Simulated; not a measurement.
Input file for the program: R-wB97M-V/def2-TZVPPD on CH2O (SMILES C=O) with ghost functions, monomers drawn apart or pushed together. Files ending in .json are basis or fitting sets from the Basis Set Exchange.

Input:
```yaml
crystal:
  periodic: [false, false, false]
  atoms:
    - {symbol: C, position_ang: [0.57110628, -0.25826119, 3.67665978]}
    - {symbol: O, position_ang: [-0.47461773, 0.01049484, 4.19811527]}
    - {symbol: H, position_ang: [0.83986704, -1.29500128, 3.39671423]}
    - {symbol: H, position_ang: [1.32820619, 0.51488171, 3.44326160]}
basis:
  gaussian:
    orbitals: def2-TZVPPD.json
    ghost_atoms:
      - {symbol: N, position_ang: [-0.34312846, 0.10551158, -0.85592625]}
      - {symbol: N, position_ang: [0.26455742, -0.08135483, 0.03025079]}
hamiltonian:
  xc: {name: wB97M-V}
scf: {lower_state_search: off}
```

Output:

```
WARN dft: RAYON_NUM_THREADS=2 ignored (pool sized by the plan → 2); use --threads N
Functional definition: wB97M-V
these checks for a lower state are left out or cut short: stability, starts, cluster_reference, orbital_swaps, neighbouring_geometries, increment
integrals: 0.09 GiB planned
830 factors; their error is unknown
integrals: 0.12 GiB planned
223 factors; integrals over basis functions are off by at most 4.2e-5 eV
mean field: 0.80 GiB planned
mean field evaluation 1: about -3113.3396 eV, gradient 3.9e1 eV
mean field evaluation 2: about -3111.4327 eV, gradient 5.3e1 eV
mean field evaluation 4: about -3115.9639 eV, gradient 1.3e0 eV
mean field evaluation 8: about -3115.9660 eV, gradient 4.0e-1 eV
mean field evaluation 16: about -3115.9662 eV, gradient 8.7e-6 eV
mean field -3115.96619160 eV, -114.5096454634 hartree, gradient 4.1e-6 eV, S^2 0.000000; 0 other end points of the search recorded, 0 dependent functions left out
reference -3115.96623934 eV, -114.5096472180 hartree; 8, 8 occupied and 177, 177 virtual orbitals, 830 factors
Total energy: -3115.96623934 eV, -114.5096472180 hartree
Checks for a lower state left out: stability, starts, cluster_reference, orbital_swaps, neighbouring_geometries, increment
```

Self-consistency was reached.

Cost: about 5 core-seconds (a rough figure).
